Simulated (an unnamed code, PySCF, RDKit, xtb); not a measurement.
# Solving BO, step by step, part 2 of 2

Task: start from the formula BO (odd number of electrons), draw up candidate structures, narrow them down in stages, and characterise the one that lies lowest at 298.15 K.

xtb, the unnamed code and PySCF; isolated molecules.

## Step 11: Density, orbitals and dipole (PBE0/def2-TZVPD)

File input.yaml:

```yaml
crystal:
  periodic: [false, false, false]
  atoms:
    - {symbol: B, position_ang: [0.000000, 0.000000, -0.608033]}
    - {symbol: O, position_ang: [0.000000, 0.000000, 0.608033]}
basis:
  gaussian:
    orbitals: def2-TZVPD
total_charge: 0
magnetization:
  spin_polarized: true
  initial_magnetization: 1
hamiltonian:
  xc: pbe0
output:
  forces: true
  orbitals: {seedname: orbitals}
```

Command:

```sh
$ dft run input.yaml --threads 1 --pin off --max-ram 2610MiB --events-out events.jsonl --progress --plain --runs-dir runs
```

The program printed, cut to the lines that bear on the results:

```text
Warning: RAYON_NUM_THREADS=1 ignored (pool sized by the plan → 1); use --threads N
Functional definition: PBE0
  name "PBE0"
[...]
349 factors; their error is unknown
[...]
mean field -2719.71355096 eV, -99.9476295096 hartree, gradient 1.3e-5 eV, S^2 0.762691; 0 other end points of the search recorded, 0 dependent functions left out
[...]
reference -2719.71358240 eV, -99.9476306651 hartree; 7, 6 occupied and 70, 71 virtual orbitals, 349 factors
Total energy: -2719.71358240 eV, -99.9476306651 hartree
Atom 0 at     0.000000     0.000000    -0.608033 Å, force    -0.000000    -0.000000     1.304401 eV/Å
Atom 1 at     0.000000     0.000000     0.608033 Å, force     0.000000     0.000000    -1.304401 eV/Å
Dipole moment:    -0.000000    -0.000000    -0.507847 e Å
```

Wall time 1.2 s (1 thread of Arm Neoverse V1, shared host).

## Step 12: Frequencies after a tight-binding relaxation (GFN2-xTB)

File start.xyz:

```xyz
2
c081a
B      0.000000     0.000000    -0.608033
O      0.000000     0.000000     0.608033
```

Command:

```sh
$ xtb start.xyz --gfn 2 --ohess tight --uhf 1
```

The program printed, cut to the lines that bear on the results:

```text
* xtb version 6.7.1
[...]
          :  # basis functions                   8          :
[...]
          :  # electrons                         9          :
[...]
          :  Hamiltonian                  GFN2-xTB          :
[...]
          :  net charge                          0          :
          :  unpaired electrons                  1          :
[...]
   *** convergence criteria satisfied after 10 iterations ***
[...]
   *** GEOMETRY OPTIMIZATION CONVERGED AFTER 4 ITERATIONS ***
[...]
   *** convergence criteria satisfied after 3 iterations ***
[...]
         ::                     SUMMARY                     ::
         :::::::::::::::::::::::::::::::::::::::::::::::::::::
         :: total energy              -5.252716123668 Eh    ::
         :: gradient norm              0.000186022064 Eh/a0 ::
         :: HOMO-LUMO gap              4.959667160980 eV    ::
         ::.................................................::
         :: SCC energy                -5.310171415231 Eh    ::
         :: -> isotropic ES            0.031521845215 Eh    ::
         :: -> anisotropic ES          0.000789822230 Eh    ::
         :: -> anisotropic XC         -0.001845560368 Eh    ::
         :: -> dispersion             -0.000307134143 Eh    ::
         :: repulsion energy           0.057455291563 Eh    ::
         :: add. restraining           0.000000000000 Eh    ::
         :: total charge               0.000000000000 e     ::
         :::::::::::::::::::::::::::::::::::::::::::::::::::::
[...]
         5        1.0000           -0.3627539              -9.8710 (HOMO)
         6                         -0.1804895              -4.9114 (LUMO)
[...]
     #   Z          covCN         q      C6AA      α(0)
     1   5          0.789     0.336    52.065    15.183
     2   8          0.789    -0.336    20.471     6.065
[...]
molecular dipole:
                 x           y           z       tot (Debye)
 q only:       -0.000      -0.000      -0.752
   full:       -0.000      -0.000      -0.828       2.104
molecular quadrupole (traceless):
[...]
          | TOTAL ENERGY               -5.252716123668 Eh   |
          | TOTAL ENTHALPY             -5.244648766660 Eh   |
          | TOTAL FREE ENERGY          -5.267049808214 Eh   |
          | GRADIENT NORM               0.000186041548 Eh/α |
[...]
```

## Step 13: Electronic excitations (TD-PBE0/def2-SVPD)

File mol.xyz:

```xyz
2

B      0.000000     0.000000    -0.608033
O      0.000000     0.000000     0.608033
```

File job.py:

```python
# [B]=O
from pyscf import gto, dft, tdscf

mol = gto.M(
    atom='mol.xyz',
    spin=1,
    max_memory=1860,
    basis='def2-svpd',
    verbose=3,
)

mf = dft.UKS(mol, xc='pbe0')
mf = mf.density_fit(auxbasis='def2-universal-jkfit')
mf.grids.level = 2
mf.max_cycle = 100
mf.kernel()
if not mf.converged:
    mf = mf.newton().run(mf.mo_coeff, mf.mo_occ)

e_final = mf.e_tot
print('E = %.10f Eh' % e_final)

td = mf.TDA()
td.nstates = 5
td.kernel()
td.analyze()
roots = td.e * 27.211386
osc = td.oscillator_strength()
print('state   eV      nm      f')
for i, (w, f) in enumerate(zip(roots, osc), 1):
    print('%3d %9.4f %8.1f %9.5f' % (i, w, 1239.842 / w, f))
```

Command:

```sh
$ OMP_NUM_THREADS=1 python job.py
```

The program printed:

```text
WARN: HOMO -0.260697962321381 >= LUMO -0.260697962321379

converged SCF energy = -99.8372651715745  <S^2> = 0.76287977  2S+1 = 2.0128386
E = -99.8372651716 Eh
Excitation energies (eV)
[3.98852428 3.98852428 5.73779972 7.01136135 7.13048805]

** Excitation energies and oscillator strengths **
state   eV      nm      f
  1    3.9885    310.9   0.00648
  2    3.9885    310.9   0.00648
  3    5.7378    216.1   0.00562
  4    7.0114    176.8   0.01336
  5    7.1305    173.9   0.07786
```

The roots found:

| excited state | energy (eV) | strength |
| --- | --- | --- |
| 1 | 3.989 | 0.0065 |
| 2 | 3.989 | 0.0065 |
| 3 | 5.738 | 0.0056 |
| 4 | 7.011 | 0.0134 |
| 5 | 7.130 | 0.0779 |

## Step 14: The cation at the same geometry (PBE0/def2-TZVPD)

File input.yaml:

```yaml
crystal:
  periodic: [false, false, false]
  atoms:
    - {symbol: B, position_ang: [0.000000, 0.000000, -0.608033]}
    - {symbol: O, position_ang: [0.000000, 0.000000, 0.608033]}
basis:
  gaussian: {orbitals: def2-TZVPD}
total_charge: 1
hamiltonian: {xc: {name: PBE0}}
```

Command:

```sh
$ dft run input.yaml --threads 1 --pin off --max-ram 2610MiB --events-out events.jsonl --progress --plain --runs-dir runs
```

The program printed:

```text
Warning: RAYON_NUM_THREADS=1 ignored (pool sized by the plan → 1); use --threads N
[... 2 set-up lines as earlier in the session ...]
  parameter a = 0.25
  parameter kappa = 0.804
  parameter beta = 0.06672455060314922
  exchange = (1 - a)*pbe_x(kappa = kappa, mu = beta*pi^2/3) + a*exact_x
  correlation = pbe_c(beta = beta)
349 factors; their error is unknown
mean field evaluation 1: about -2681.1749 eV, gradient 1.2e2 eV
mean field evaluation 2: about -2498.7264 eV, gradient 2.3e2 eV
mean field evaluation 4: about -2706.3240 eV, gradient 7.7e0 eV
mean field evaluation 8: about -2706.4420 eV, gradient 8.0e-2 eV
mean field -2706.45003497 eV, -99.4602042874 hartree, gradient 6.4e-5 eV, S^2 0.000000; 0 other end points of the search recorded, 0 dependent functions left out
reference -2706.45005936 eV, -99.4602051838 hartree; 6, 6 occupied and 71, 71 virtual orbitals, 349 factors
Total energy: -2706.45005936 eV, -99.4602051838 hartree
```

Wall time 0.52 s (1 thread of Arm Neoverse V1, shared host).

Difference from the parent: 13.26 eV. Only this spin of the product was run; a higher spin can lie lower.

## Step 15: The anion at the same geometry (PBE0/def2-TZVPD)

input.yaml, as its differences from that of step 14:

```diff
@@ -6,4 +6,8 @@
 basis:
-  gaussian: {orbitals: def2-TZVPD}
-total_charge: 1
-hamiltonian: {xc: {name: PBE0}}
+  gaussian:
+    orbitals: def2-TZVPD
+total_charge: -1
+hamiltonian:
+  xc: pbe0
+scf:
+  lower_state_search: "off"
```

Command:

```sh
$ dft run input.yaml --threads 1 --pin off --max-ram 2610MiB --events-out events.jsonl --progress --plain --runs-dir runs
```

The program printed, cut to the lines that bear on the results:

```text
Warning: RAYON_NUM_THREADS=1 ignored (pool sized by the plan → 1); use --threads N
[... 2 set-up lines as earlier in the session ...]
[...]
349 factors; their error is unknown
[...]
mean field -2722.10537721 eV, -100.0355275032 hartree, gradient 5.9e-7 eV, S^2 0.000000; 0 other end points of the search recorded, 0 dependent functions left out
reference -2722.10540217 eV, -100.0355284203 hartree; 7, 7 occupied and 70, 70 virtual orbitals, 349 factors
Total energy: -2722.10540217 eV, -100.0355284203 hartree
Checks for a lower state left out: stability, starts, cluster_reference, orbital_swaps, neighbouring_geometries, increment
```

It took 0.36 s on 1 thread of Arm Neoverse V1, shared host.

Parent less the species with the added electron: 2.39 eV.

## Step 16: Polarisability (PBE0/def2-SVPD)

File input.xyz:

```xyz
2
BO
B      0.000000     0.000000    -0.608033
O      0.000000     0.000000     0.608033
```

File run.py:

```python
import numpy
from pyscf import gto, dft
from pyscf.prop.polarizability import uks

mol = gto.M(
    atom='input.xyz',
    charge=0,
    max_memory=1860,
    basis='def2-svpd',
    spin=1,
    verbose=3,
)

mf = dft.UKS(mol)
mf.xc = 'pbe0'
mf = mf.density_fit(auxbasis='def2-universal-jkfit')
mf.max_cycle = 100
mf.grids.level = 3
mf.kernel()
if not mf.converged:
    mf = mf.newton().run(mf.mo_coeff, mf.mo_occ)

etot = mf.e_tot
print('Final energy', etot)
pol = uks.Polarizability(mf)
alpha = pol.polarizability()
print('isotropic polarizability %.4f bohr^3' % (numpy.trace(alpha) / 3))
alpha_w = pol.polarizability_with_freq(freq=0.0773)
```

Command:

```sh
$ OMP_NUM_THREADS=1 python run.py
```

The program printed:

```text
WARN: HOMO -0.260697919058558 >= LUMO -0.260697919058558

converged SCF energy = -99.8372650031655  <S^2> = 0.76287973  2S+1 = 2.0128385
Final energy -99.8372650031655
isotropic polarizability 16.6967 bohr^3
```

## Step 17: The quartet at the same geometry (PBE0/def2-TZVPD)

File input.yaml:

```yaml
crystal:
  periodic: [false, false, false]
  atoms:
    - symbol: B
      position_ang: [0.000000, 0.000000, -0.608033]
    - symbol: O
      position_ang: [0.000000, 0.000000, 0.608033]
basis:
  gaussian: {orbitals: def2-TZVPD}
hamiltonian: {xc: {name: PBE0}}
magnetization: {spin_polarized: true, initial_magnetization: 3}
```

Command:

```sh
$ dft run input.yaml --threads 1 --pin off --max-ram 2610MiB --events-out events.jsonl --progress --plain --runs-dir runs
```

The program printed, cut to the lines that bear on the results:

```text
Warning: RAYON_NUM_THREADS=1 ignored (pool sized by the plan → 1); use --threads N
[... 7 set-up lines as earlier in the session ...]
349 factors; their error is unknown
mean field evaluation 1: about -2711.5946 eV, gradient 1.8e1 eV
mean field evaluation 2: about -2711.5593 eV, gradient 1.9e1 eV
mean field evaluation 4: about -2712.7187 eV, gradient 5.5e-1 eV
mean field evaluation 8: about -2712.7278 eV, gradient 3.3e-3 eV
mean field evaluation 16: about -2712.9513 eV, gradient 1.4e0 eV
mean field evaluation 32: about -2712.7278 eV, gradient 1.9e-5 eV
mean field -2713.27030817 eV, -99.7108447046 hartree, gradient 3.3e-5 eV, S^2 3.753479; 3 other end points of the search recorded, 0 dependent functions left out
reference -2713.27033576 eV, -99.7108457185 hartree; 8, 5 occupied and 69, 72 virtual orbitals, 349 factors
Total energy: -2713.27033576 eV, -99.7108457185 hartree
```

Run time: 2.6 s. Hardware: 1 thread of Arm Neoverse V1, shared host.

It lies 6.44 eV above the doublet.

## Step 18: Stability of the SCF solution (PBE0/def2-SVP)

File run.py:

```python
from pyscf import gto, dft

mol = gto.Mole()
mol.atom = [
    ('B', (0.000000, 0.000000, -0.608033)),
    ('O', (0.000000, 0.000000, 0.608033)),
]
mol.basis = 'def2-svp'
mol.max_memory = 1860
mol.verbose = 3
mol.spin = 1
mol.build()

mf = dft.UKS(mol, xc='pbe0')
mf = mf.density_fit(auxbasis='def2-universal-jkfit')
mf.grids.level = 3
mf.max_cycle = 100
mf.kernel()
if not mf.converged:
    mf = mf.newton().run(mf.mo_coeff, mf.mo_occ)

e_final = mf.e_tot
print(f'total energy: {e_final:.8f} hartree')
mo_i, mo_e, stable_i, stable_e = mf.stability(internal=True, external=True, return_status=True)
print('stable: internal', stable_i, 'external', stable_e)
```

Command:

```sh
$ OMP_NUM_THREADS=1 python run.py
```

The program printed:

```text
WARN: HOMO -0.260348414267515 >= LUMO -0.260348414267515

converged SCF energy = -99.831274357972  <S^2> = 0.76343858  2S+1 = 2.0133937
total energy: -99.83127436 hartree
<class 'pyscf.df.df_jk.DFUKS'> wavefunction is stable in the internal stability analysis
<class 'pyscf.df.df_jk.DFUKS'> wavefunction is stable in the real -> complex stability analysis
<class 'pyscf.df.df_jk.DFUKS'> wavefunction has an UHF/UKS -> GHF/GKS instability
stable: internal True external False
```

The stability test raises a flag; for an open shell a flag towards a general spinor solution can be the free rotation of the spin.

## Step 19: Results

What follows sums up all 2 parts.

```
                                                       quantity                                                                  value
                                         lowest structure found                                                    [B]=O, doublet, C∞v
                                                         funnel  3 starts, 1 minima at GFN2-xTB, 1 screening runs, 1 relaxed, 1 ranked
harmonic wavenumbers, lowest and highest (BLYP-D3(BJ)/def2-SVP)                                                     1874 and 1874 cm⁻¹
                            rotational constants, same geometry                                                             1.767 cm⁻¹
                                dipole moment (PBE0/def2-TZVPD)                                                                 2.44 D
           HOMO energy (highest over α and β) (PBE0/def2-TZVPD)                                                               -9.93 eV
            LUMO energy (lowest over α and β) (PBE0/def2-TZVPD)                                                               -4.42 eV
                          lowest excitation (TD-PBE0/def2-SVPD)                                                    3.99 eV (f = 0.006)
             vertical ionisation energy (to the singlet cation)                                                               13.26 eV
                                     vertical electron affinity                                                                2.39 eV
                                  vertical quartet less doublet                                                               +6.44 eV
```

What this shows: The lowest structure found is `[B]=O`. The stability test raises a flag; for an open shell a flag towards a general spinor solution can be the free rotation of the spin. Two atoms have one connectivity; only another electronic state could lie lower.
